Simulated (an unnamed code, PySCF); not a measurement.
Molecule: pyridine, C₅H₅N, charge 0, multiplicity 1. 
Coordinates optimised at B3LYP-D3(BJ)/def2-TZVP (unnamed code):
```xyz
11

N     -0.0083    -0.0086     1.4115
C      0.0081     0.0084    -1.3785
C     -0.0095     1.1349     0.7265
C      0.0010    -1.1436     0.7127
C      0.0094    -1.1892    -0.6767
C     -0.0015     1.1973    -0.6623
H      0.0145     0.0150    -2.4610
H     -0.0171     2.0459     1.3156
H      0.0018    -2.0618     1.2907
H      0.0168    -2.1411    -1.1908
H     -0.0029     2.1554    -1.1648
```

Dipole moments at this geometry, in debye (magnitudes).

```json
[
 {"level": "SVWN5/def2-TZVPD", "program": "PySCF", "dipole (D)": "2.27"},
 {"level": "PBE/def2-TZVPD", "program": "unnamed code", "dipole (D)": "2.21"},
 {"level": "revPBE/def2-TZVPD", "program": "unnamed code", "dipole (D)": "2.19"},
 {"level": "r2SCAN/def2-TZVPD", "program": "unnamed code", "dipole (D)": "2.23"},
 {"level": "TPSSh/def2-TZVPD", "program": "PySCF", "dipole (D)": "2.23"},
 {"level": "r2SCANh/def2-TZVPD", "program": "unnamed code", "dipole (D)": "2.24"},
 {"level": "HSE06/def2-TZVPD", "program": "unnamed code", "dipole (D)": "(withheld)"},
 {"level": "wB97M-V/def2-TZVPD", "program": "unnamed code", "dipole (D)": "2.25"},
 {"level": "wB97X-V/def2-TZVPD", "program": "unnamed code", "dipole (D)": "(withheld)"}
]
```

What belongs in the gaps?


- HSE06/def2-TZVPD, dipole (D): 2.24
- wB97X-V/def2-TZVPD, dipole (D): 2.28

Measured: 2.19 D (NIST CCCBDB, as tabulated in the package chemicals), a vibrational average. This is an older compilation, not checked against later work.
